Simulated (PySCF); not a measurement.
# PBE/STO-6G run of LiCl (SMILES [Li][Cl])

Aim: the energy change on altering one bond length of LiCl at PBE/STO-6G, from 2 runs. Input form: a Python script.

The calculation is run with PySCF 2.14.0.

15 further runs of the same task are left out: 3 that didn't finish, 12 set aside as unsound or not needed.

### 1 The molecule

LiCl: 2 atoms, total charge 0, spin state singlet. As SMILES, `[Li][Cl]`. The coordinates come from a PBE0-D4/def2-TZVP relaxation.

Bond lengths: Li1–Cl2 2.014 Å.

### 2 The energy at PBE/STO-6G

File calc.py:

```python
from pyscf import gto, dft

mol = gto.Mole()
mol.atom = [
    ('Li', (0.857060, -0.306110, 0.430800)),
    ('Cl', (-0.857060, 0.306110, -0.430800)),
]
mol.basis = 'sto-6g'
mol.verbose = 3
mol.max_memory = 1860
mol.build()

mf = dft.RKS(mol, xc='pbe')
mf.conv_tol = 1e-10
mf.grids.level = 5
mf.kernel()
if not mf.converged:
    mf = mf.newton().run(mf.mo_coeff, mf.mo_occ)

e_final = mf.e_tot
print(f'total energy: {e_final:.8f} hartree')
```

Command:

```
$ OMP_NUM_THREADS=1 python calc.py
```

Log:

```text
converged SCF energy = -465.958328066519
total energy: -465.95832807 hartree
```

It took 1.5 s on 1 thread of Arm Neoverse V1, shared host; peak memory 0.16 GiB.

### 3 The distorted shape, same level

File job.py:

```python
from pyscf import gto, dft

molecule = gto.M(
    atom='Li 1.714125 -0.612222 0.861602; Cl -0.857060 0.306110 -0.430800',
    max_memory=1860,
    verbose=3,
    basis='sto-6g',
    spin=0,
)

mf = dft.RKS(molecule)
mf.xc = 'pbe'
mf.conv_tol = 1e-10
mf.grids.level = 5
mf.kernel()
if not mf.converged:
    mf = mf.newton().run(mf.mo_coeff, mf.mo_occ)

e_final = mf.e_tot
print('E = %.10f Eh' % e_final)
```

Command:

```
$ OMP_NUM_THREADS=1 python job.py
```

Log:

```text
converged SCF energy = -465.870141310992
E = -465.8701413110 Eh
```

Run time: 1.8 s. Hardware: 1 thread of Arm Neoverse V1, shared host; peak memory 0.16 GiB.

### 4 What came out

At PBE/STO-6G:

| quantity | value |
| --- | --- |
| first shape: total energy | -465.95833 Eh |
| first shape: dipole moment | 4.79 D |
| first shape: HOMO energy | -4.59 eV |
| first shape: LUMO energy | -1.28 eV |
| first shape: HOMO–LUMO gap | 3.31 eV |
| distorted shape: total energy | -465.87014 Eh |
| distorted shape: dipole moment | 7.49 D |
| distorted shape: HOMO energy | -2.83 eV |
| distorted shape: LUMO energy | -2.08 eV |
| distorted shape: HOMO–LUMO gap | 0.75 eV |
| energy change with the Li1–Cl2 bond stretched from 2.014 to 3.021 Å | 2.400 eV |

What this shows: With the Li1–Cl2 bond stretched from 2.014 to 3.021 Å the energy rises by 2.40 eV (232 kJ/mol). The first shape isn't relaxed at this level, so the change isn't measured from a minimum. The minimal basis adds a large error of its own.
